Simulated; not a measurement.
Compare A (`CCC(C)CC(C)C`) with its isomer B (`CC(C)C(C)C(C)C`).

Computed with an electronic-structure code on PBE0-D4/def2-TZVP structures; ΔE is electronic, products minus reactants. CCSD(T)/CBS is the MP2 limit (def2-TZVPP, def2-QZVPP) plus CCSD(T) − MP2 in def2-TZVPP, frozen cores. Functionals use def2-TZVPP. B3LYP here is the variant with VWN-RPA as its local correlation; programs differ in this. One conformer a species, not always the lowest.

Which is lower in electronic energy at CCSD(T)/CBS, and by how much? (Best estimate.)

The calculation gave: A, by 2.4 kcal/mol.

Give E(B) − E(A) in kcal/mol with MP2/def2-TZVPP, B2PLYP, PBE-D4, r2SCAN-D4, PBE0-D4, B3LYP, CCSD(T)/def2-TZVPP. (Best estimate.)

Computed: MP2/def2-TZVPP 1.9, B2PLYP 3.5, PBE-D4 2.7, r2SCAN-D4 2.7, PBE0-D4 2.8, B3LYP 4.5, CCSD(T)/def2-TZVPP 2.2. None reverses the order clearly.

Largest T1 diagnostic: 0.009.

The D4 term adds −1.7 kcal/mol with B3LYP and −1.0 kcal/mol with PBE0; it sums over pairs of atoms, weighted by their polarisabilities, and B3LYP, whose exchange is more repulsive, gets the larger term. In def2-TZVPP, CCSD(T) changes the Hartree–Fock value by −3.1 kcal/mol (the triples alone add −0.5 kcal/mol) and MP2 changes it by −3.4 kcal/mol.

Wall-clock times of runs on species here (26 atoms): PBE0-D4/def2-TZVPP single point (2 runs), 1.6 to 2.1 s each; r2SCAN-D4/def2-TZVPP single point (2 runs), 2 to 2.8 s each; MP2/def2-QZVPP single point (2 runs), 5 s each; CCSD(T)/def2-TZVPP single point (2 runs), 22 s each. They ran on one NVIDIA H100 GPU, with 6 threads (processor not recorded). Some GPUs were shared, and the program was a development build.
